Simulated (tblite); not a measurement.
Run record: tight-binding relaxation, `CC[C@@H]([S])OC` [radical].

Computed with GFN2-xTB geometry optimisation, gas phase (tblite 0.8.0). Start geometry: from a force field or distance geometry. A driver script takes a list of jobs; this job's settings line and coordinates (Å) are shown.

Command:
```bash
OMP_NUM_THREADS=1 python probes_run.py task.json out
```

Input:
```
{"job": {"kind": "relax", "xc": "GFN2-xTB", "basis": "xTB"}, "charge": 0, "multiplicity": 2}
C     -1.830200    -0.683800     0.219000
C     -1.239400     0.719200     0.080900
C      0.261200     0.657500    -0.306800
S      0.842900     2.391900    -0.526700
O      0.960700     0.001400     0.754700
C      2.208000    -0.522000     0.324400
H     -1.754800    -1.228900    -0.726000
H     -2.894200    -0.603900     0.481700
H     -1.337200    -1.263700     1.005300
H     -1.362700     1.217600     1.063200
H     -1.823800     1.271200    -0.652500
H      0.331000     0.059900    -1.225000
H      2.659200    -1.040100     1.186800
H      2.079300    -1.246500    -0.484400
H      2.895600     0.278300     0.013700
```

Output:
```
step      E/eV     max force
  0    -555.54822    1.468
  1    -555.61448    0.591
  2    -555.64322    0.446
  3    -555.65817    0.437
  4    -555.66919    0.306
  5    -555.67393    0.170
  6    -555.67661    0.112
  7    -555.67786    0.115
  8    -555.67890    0.084
  9    -555.67970    0.089
... (41 lines left out)
 51    -555.69138    0.020
 52    -555.69142    0.015
 53    -555.69146    0.015
 54    -555.69149    0.015
 55    -555.69153    0.020
 56    -555.69157    0.020
 57    -555.69161    0.014
 58    -555.69163    0.011
 59    -555.69165    0.010
 60    -555.69166    0.010
```

«max force» is the largest atomic force in eV/Å.

Problem. From which step on does the largest force stay under 0.1 eV/Å, and how much energy is left to gain from there?

Solution. From step 8 (0.084 eV/Å), 12.8 meV above the end.

Summary of the converged run: energy lowered by 3.3 kcal/mol over 60 steps; largest atomic force 0.010 eV/Å at the end.

Problem. Give the final coordinates.

Solution. 0.126 Å rms from the input after alignment:
```
atom  x, y, z in Å
C1    -1.9108   -0.6752    0.2041
C2    -1.2339    0.6874    0.1294
C3     0.2289    0.5543   -0.2890
S4     0.8998    2.2197   -0.6576
O5     0.9388   -0.0857    0.7111
C6     2.2460   -0.4650    0.3520
H7    -1.9136   -1.1573   -0.7714
H8    -2.9394   -0.5600    0.5363
H9    -1.3840   -1.3135    0.9081
H10   -1.2588    1.1699    1.1075
H11   -1.7468    1.3275   -0.5902
H12    0.3103    0.0100   -1.2452
H13    2.6728   -0.9609    1.2205
H14    2.2356   -1.1545   -0.5007
H15    2.8507    0.4112    0.0933
```

The run took 0.34 s on one thread of an AMD EPYC 7R43, no GPU (shared host).
Labels such as C1 count atoms from 1, the log's own numbers from 0.
